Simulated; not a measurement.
The input, for the program:

```yaml
crystal:
  periodic: [false, false, false]
  atoms:
    - {symbol: O, position_ang: [0.000000, -0.112056, 1.452192]}
    - {symbol: Ga, position_ang: [0.000000, 0.013833, -0.331657]}
    - {symbol: H, position_ang: [0.000000, 0.734063, 1.903886]}
    - {symbol: H, position_ang: [0.000000, 1.449687, -0.954928]}
    - {symbol: H, position_ang: [0.000000, -1.361954, -1.058153]}
basis:
  gaussian: {orbitals: cc-pVDZ}
hamiltonian: {xc: {name: r2SCAN}}
```

```sh
$ dft run in.yaml --threads 1 --pin off --events-out ev --progress --plain --max-ram 4096MiB --backend cpu
```

Log:

```
687 factors; their error is unknown
mean field evaluation 1: about -54466.4358 eV, gradient 5.5e1 eV
mean field evaluation 2: about -54411.4203 eV, gradient 1.5e2 eV
mean field evaluation 4: about -54471.8749 eV, gradient 3.7e0 eV
mean field evaluation 8: about -54471.9004 eV, gradient 6.6e-2 eV
mean field evaluation 16: about -54471.9005 eV, gradient 1.3e-5 eV
mean field -54471.90045197 eV, -2001.8054192296 hartree, gradient 1.3e-5 eV, S^2 0.000000; 0 other end points of the search recorded, 0 dependent functions left out
reference -54471.90046324 eV, -2001.8054196438 hartree; 21, 21 occupied and 35, 35 virtual orbitals, 687 factors
Total energy: -54471.90046324 eV, -2001.8054196438 hartree
```

Ran on 1 thread of AMD EPYC 7R13, shared host: 1.3 s wall, 0.25 GiB peak host memory.
